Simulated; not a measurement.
A nudged elastic band was laid between two geometries of CH₅BO (8 atoms, charge 0, multiplicity 1).

All numbers below come from RKS PBE-D4/def2-SVP.

```yaml
movable_images: 9
climbing_image: yes
spring: 5.0 eV/Å²
optimiser: quadratic models (default)
start_path: through a guess of the saddle point
force_threshold: 0.05 eV/Å
iteration_limit: 60
end_points: relaxed
```

First end point:

```xyz
8
Properties=species:S:1:pos:R:3
B 0.431 -0.022 -0.053
C 0.707 -0.059 1.497
H -0.168 -0.315 2.131
H 1.517 -0.790 1.714
H 1.106 0.923 1.834
H 1.306 0.274 -0.854
O -0.772 -0.314 -0.623
H -1.449 -0.543 0.042
```

Last end point:

```xyz
8
Properties=species:S:1:pos:R:3
B -1.150 0.008 -1.694
C 1.156 -0.168 1.495
H 0.432 -1.007 1.529
H 1.734 -0.183 2.438
H 0.643 0.812 1.427
H 1.839 -0.296 0.636
O -1.346 0.017 -0.408
H -0.631 -0.028 0.267
```

Problem. Which bonds break or form, and what moves?

Solution. Bonds broken: B1–C2, B1–H6. Bonds formed: C2–H6. CH5BO becomes BHO + CH4.

Problem. What energy profile does the band end with?

Solution. The forces met the threshold. The highest image is number 4 of 0 to 10, 4.02 eV above the first end and 1.40 eV above the last; the last end lies 2.62 eV above the first. The profile has 2 maxima (images 1, 4) with wells between them (image 2): this band takes more than one step, which may be the mechanism or a detour left from its start path. Neighbouring images differ by up to 3.9 eV, so the band resolves the path poorly. A vibrational analysis at the climbing image gives one clearly imaginary mode, 1260i cm⁻¹: a first-order saddle point. The orbitals stay closed-shell, which can raise the energy where a bond breaks towards radicals; this wasn't checked here.

| image | path coordinate (Å) | energy (eV) | B1–C2 (Å) | B1–H6 (Å) | C2–H6 (Å) |
| --- | --- | --- | --- | --- | --- |
| 0 | 0.00 | 0.00 | 1.58 | 1.22 | 2.45 |
| 1 | 1.06 | 0.21 | 1.58 | 1.22 | 2.42 |
| 2 | 2.12 | 0.09 | 1.57 | 1.23 | 2.47 |
| 3 | 3.18 | 0.15 | 1.57 | 1.20 | 2.33 |
| 4 | 4.24 | 4.02 | 2.08 | 1.25 | 1.51 |
| 5 | 4.99 | 2.94 | 2.68 | 1.83 | 1.13 |
| 6 | 5.75 | 2.73 | 3.32 | 2.52 | 1.11 |
| 7 | 6.50 | 2.71 | 3.67 | 3.02 | 1.11 |
| 8 | 7.26 | 2.69 | 3.69 | 3.06 | 1.11 |
| 9 | 8.01 | 2.65 | 3.76 | 3.24 | 1.11 |
| 10 | 8.77 | 2.62 | 3.94 | 3.80 | 1.11 |

Problem. What is the geometry of the highest image?

Solution. 
```xyz
8
Properties=species:S:1:pos:R:3:forces:R:3
B 0.164 -0.424 -0.375 0.00 0.00 0.00
C 0.964 -0.014 1.502 0.00 0.00 0.00
H 0.250 -0.622 2.090 0.00 0.00 0.00
H 2.009 -0.199 1.818 0.00 0.00 0.00
H 0.720 1.064 1.522 0.00 0.00 0.00
H 1.293 -0.568 0.132 0.00 0.00 0.00
O -1.078 0.011 -0.108 0.00 0.00 0.00
H -1.645 -0.095 -0.893 0.00 0.00 0.00
```

The band took 30 iterations and of the order of 6 core-minutes.

Time of the run: 5.9 min on 1 thread of Arm Neoverse V1, on a shared host, peak memory 0.11 GiB.
